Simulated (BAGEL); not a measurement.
# SiN2H5 (SMILES N[SiH]N) at UHF/3-21G (density fitting with qzvpp-jkfit)

Aim: the vertical electron affinity of SiN2H5 at UHF/3-21G (density fitting with qzvpp-jkfit), from 2 runs. 

The calculation is run with BAGEL 1.2.2.

### Step 1. The system as given

SiN2H5: 8 atoms, total charge 0, spin state doublet. SMILES: `N[SiH]N`. The coordinates come from a PBE0-D4/def2-TZVP relaxation. This is one conformer, not always the lowest.

Bond lengths: N1–Si2 1.713 Å, Si2–N3 1.720 Å, N1–H4 1.008 Å, N1–H5 1.005 Å, Si2–H6 1.504 Å, N3–H7 1.008 Å, N3–H8 1.008 Å. Angles: N1–Si2–N3 106.1°, N1–Si2–H6 117.2°, N3–Si2–H6 103.6°, Si2–N1–H4 122.2°, Si2–N1–H5 121.8°, Si2–N3–H7 120.2°, Si2–N3–H8 119.6°, H4–N1–H5 112.8°, H7–N3–H8 111.5°.

### Step 2. The energy at UHF/3-21G (density fitting with qzvpp-jkfit)

File input.json:

```json
{ "bagel": [

{
  "title": "molecule",
  "basis": "3-21g",
  "df_basis": "qzvpp-jkfit",
  "angstrom": true,
  "geometry": [
    { "atom": "N", "xyz": [   -1.027000,    0.622100,   -0.768300 ] },
    { "atom": "Si", "xyz": [    0.527700,    0.579900,   -0.050700 ] },
    { "atom": "N", "xyz": [    0.789500,   -1.052600,    0.425100 ] },
    { "atom": "H", "xyz": [   -1.817900,    0.144500,   -0.364600 ] },
    { "atom": "H", "xyz": [   -1.296600,    1.349400,   -1.406800 ] },
    { "atom": "H", "xyz": [    0.716400,    1.354100,    1.225100 ] },
    { "atom": "H", "xyz": [    0.730800,   -1.794000,   -0.255200 ] },
    { "atom": "H", "xyz": [    1.468900,   -1.260500,    1.139500 ] }
  ]
},
{
  "title": "uhf",
  "nopen": 1
},
{
  "title": "print",
  "file": "orbitals.molden",
  "orbitals": true
}

]}
```

Launch:

```bash
$ BAGEL_NUM_THREADS=1 BAGEL input.json > input.out
```

Output:

```text
* using 1 threads per process

  ===============================================================
  ===============================================================

  *** Geometry ***

  { "atom" : "N", "xyz" : [     -1.940749,      1.175599,     -1.451877 ] },
  { "atom" : "Si", "xyz" : [      0.997208,      1.095852,     -0.095809 ] },
  { "atom" : "N", "xyz" : [      1.491939,     -1.989126,      0.803323 ] },
  { "atom" : "H", "xyz" : [     -3.435333,      0.273065,     -0.688994 ] },
  { "atom" : "H", "xyz" : [     -2.450219,      2.549996,     -2.658467 ] },
  { "atom" : "H", "xyz" : [      1.353800,      2.558878,      2.315103 ] },
  { "atom" : "H", "xyz" : [      1.381012,     -3.390169,     -0.482258 ] },
  { "atom" : "H", "xyz" : [      2.775819,     -2.382000,      2.153343 ] },

  Number of auxiliary basis functions:      372

  Since a DF basis is specified, we compute 2- and 3-index integrals:
    o Being stored without compression. Storage requirement is 0.005 GB

  Number of basis functions:       41
  Number of electrons      :       33

    * METHOD: MOLECULE                             0.09

  *** Open-shell HF ***

  === Nuclear Repulsion ===
   111.0287109078

      * DIIS with orbital gradients will be used.

  === UHF iteration (3-21g) ===
      0       -398.45131411          0.07005157           0.03
      1       -398.56474263          0.03542879           0.02
      2       -398.59237546          0.02021974           0.03
      3       -398.60344544          0.00095123           0.02
      4       -398.60364652          0.00024976           0.02
      5       -398.60367197          0.00010341           0.02
      6       -398.60367659          0.00003523           0.02
      7       -398.60367799          0.00001321           0.02
      8       -398.60367837          0.00000651           0.03
      9       -398.60367846          0.00000281           0.02
     10       -398.60367847          0.00000098           0.02
     11       -398.60367847          0.00000034           0.02
     12       -398.60367847          0.00000023           0.02
     13       -398.60367847          0.00000011           0.02
     14       -398.60367847          0.00000006           0.02
     15       -398.60367847          0.00000002           0.02
     16       -398.60367847          0.00000001           0.02
     17       -398.60367847          0.00000001           0.02
    * SCF iteration converged.

    * S^2 (UHF) is 0.7538

    * Permanent dipole moment:
           (   -0.013826,     0.165715,     0.254459) a.u.

    * METHOD: UHF                                  0.51

    * METHOD: PRINT                                0.01

  ===============================================================
```

Run time: 0.72 s. Hardware: 1 thread of Arm Neoverse V1, shared host.

### Step 3. The singlet anion at the same level

File calc.json:

```json
{ "bagel" : [

{
  "title" : "molecule",
  "basis" : "3-21g",
  "df_basis" : "qzvpp-jkfit",
  "angstrom" : true,
  "geometry" : [
    { "atom" : "N", "xyz" : [   -1.027000,    0.622100,   -0.768300 ] },
    { "atom" : "Si", "xyz" : [    0.527700,    0.579900,   -0.050700 ] },
    { "atom" : "N", "xyz" : [    0.789500,   -1.052600,    0.425100 ] },
    { "atom" : "H", "xyz" : [   -1.817900,    0.144500,   -0.364600 ] },
    { "atom" : "H", "xyz" : [   -1.296600,    1.349400,   -1.406800 ] },
    { "atom" : "H", "xyz" : [    0.716400,    1.354100,    1.225100 ] },
    { "atom" : "H", "xyz" : [    0.730800,   -1.794000,   -0.255200 ] },
    { "atom" : "H", "xyz" : [    1.468900,   -1.260500,    1.139500 ] }
  ]
},
{
  "title" : "hf",
  "charge" : -1
},
{
  "title" : "print",
  "file" : "orbitals.molden",
  "orbitals" : true
}

]}
```

Launch:

```bash
$ BAGEL_NUM_THREADS=1 BAGEL calc.json > calc.out
```

Output:

```text
* using 1 threads per process

  ===============================================================
  ===============================================================

  *** Geometry ***

  { "atom" : "N", "xyz" : [     -1.940749,      1.175599,     -1.451877 ] },
  { "atom" : "Si", "xyz" : [      0.997208,      1.095852,     -0.095809 ] },
  { "atom" : "N", "xyz" : [      1.491939,     -1.989126,      0.803323 ] },
  { "atom" : "H", "xyz" : [     -3.435333,      0.273065,     -0.688994 ] },
  { "atom" : "H", "xyz" : [     -2.450219,      2.549996,     -2.658467 ] },
  { "atom" : "H", "xyz" : [      1.353800,      2.558878,      2.315103 ] },
  { "atom" : "H", "xyz" : [      1.381012,     -3.390169,     -0.482258 ] },
  { "atom" : "H", "xyz" : [      2.775819,     -2.382000,      2.153343 ] },

  Number of auxiliary basis functions:      372

  Since a DF basis is specified, we compute 2- and 3-index integrals:
    o Being stored without compression. Storage requirement is 0.005 GB

  Number of basis functions:       41
  Number of electrons      :       33

    * METHOD: MOLECULE                             0.09

  *** RHF ***

  === Nuclear Repulsion ===
   111.0287109078

      * DIIS with orbital gradients will be used.

  === RHF iteration (3-21g) ===
      0       -398.34930075          0.03906572           0.01
      1       -398.49362798          0.01923446           0.01
      2       -398.53914747          0.00161110           0.01
      3       -398.54021332          0.00036538           0.01
      4       -398.54030731          0.00014458           0.01
      5       -398.54032568          0.00004602           0.01
      6       -398.54032751          0.00001166           0.01
      7       -398.54032766          0.00000372           0.01
      8       -398.54032767          0.00000070           0.01
      9       -398.54032767          0.00000026           0.01
     10       -398.54032767          0.00000011           0.01
     11       -398.54032767          0.00000003           0.01
     12       -398.54032767          0.00000001           0.01
    * SCF iteration converged.

    * Permanent dipole moment:
           (    1.139583,     1.184596,    -0.194968) a.u.

    * METHOD: HF                                   0.24

    * METHOD: PRINT                                0.01

  ===============================================================
```

Wall time 0.46 s (1 thread of Arm Neoverse V1, shared host).

### Step 4. What came out

Level: UHF/3-21G (density fitting with qzvpp-jkfit).

```
                                                            quantity          value
                                        doublet SiN2H5: total energy  -398.60368 Eh
                                       doublet SiN2H5: dipole moment         0.77 D
                                                doublet SiN2H5: ⟨S²⟩          0.754
                                         singlet anion: total energy  -398.54033 Eh
                                          singlet anion: HOMO energy        1.07 eV
                                          singlet anion: LUMO energy       11.67 eV
singlet anion: HOMO–LUMO gap (to an unbound level, set by the basis)       10.60 eV
                   vertical electron affinity (to the singlet anion)      -1.724 eV
```

**Reading.** The anion lies 1.72 eV (40 kcal/mol) above the neutral: the electron isn't bound at this level, and such a value depends on the basis. Without diffuse functions anions come out too high. Hartree–Fock misses the correlation that binds many anions. The HOMO (singlet anion) lies at positive energy, 1.07 eV: the electron is unbound at this level or held by a compact basis; values depend on the basis.
